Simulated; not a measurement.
in.yaml

```yaml
crystal:
  periodic: [false, false, false]
  atoms:
    - {symbol: B, position_ang: [0.000000, 0.097871, 1.573888]}
    - {symbol: P, position_ang: [0.000000, -0.082392, -0.517719]}
    - {symbol: H, position_ang: [0.000000, 1.482134, -0.971870]}
basis:
  gaussian: {orbitals: 6-31G, fitting: {mean_field: def2-universal-jkfit}, point_charges: [{charge: 0.50, position_ang: [2.951, -0.913, -0.109]}]}
magnetization: {spin_polarized: false, initial_magnetization: 3}
correlation: {method: ccsdt_q_b, electrons: all}
accuracy: high
output: {forces: true}
```

```sh
$ dft run in.yaml --threads 1 --pin off --events-out ev --progress --plain --max-ram 2393MiB
```

The program prints:

```
221 factors; integrals over basis functions are off by at most 1.2e-1 eV
mean field evaluation 1: about -9951.5651 eV, gradient 6.8e0 eV
mean field evaluation 2: about -9952.5310 eV, gradient 3.8e0 eV
mean field evaluation 4: about -9953.0345 eV, gradient 1.4e0 eV
mean field evaluation 8: about -9953.1431 eV, gradient 5.5e-6 eV
mean field evaluation 16: about -9953.0059 eV, gradient 1.1e0 eV
mean field evaluation 32: about -9953.0748 eV, gradient 1.4e0 eV
mean field evaluation 64: about -9948.7169 eV, gradient 1.3e-3 eV
mean field evaluation 96: about -9950.5967 eV, gradient 9.6e-3 eV
mean field evaluation 128: about -9950.7577 eV, gradient 3.9e0 eV
mean field -9953.14311559 eV, -365.7712630152 hartree, gradient 2.7e-8 eV, S^2 3.750000; 8 other end points of the search recorded, 0 dependent functions left out
mean field evaluation 160: about -9953.1670 eV, gradient 7.2e-1 eV
determinant -9953.14311559 eV, -365.7712630152 hartree, with singles and doubles -9955.86122665 eV, -365.8711517544 hartree
determinant -9952.88742205 eV, -365.7618664509 hartree, with singles and doubles -9955.50330744 eV, -365.8579984657 hartree
determinant -9951.25256253 eV, -365.7017864717 hartree, with singles and doubles -9954.03888332 eV, -365.8041818723 hartree
determinant -9950.59674784 eV, -365.6776857265 hartree, with singles and doubles -9953.10065385 eV, -365.7697025752 hartree
determinant -9953.14311559 eV, -365.7712630152 hartree, with singles and doubles -9955.86162423 eV, -365.8711663651 hartree
determinant -9952.88742205 eV, -365.7618664509 hartree, with singles and doubles -9955.50383478 eV, -365.8580178452 hartree
reference -9953.14311559 eV, -365.7712630152 hartree; 12, 9 occupied and 12, 15 virtual orbitals, 221 factors
Error: the run needs more than the 2.33 GiB of memory given, because the steps of its equations don't fit beside its arrays
refused for memory
```

The run gave no result to rely on (out of memory).

Ran on 1 thread of Arm Neoverse V2, shared host: 33 s wall, 0.86 GiB peak host memory.
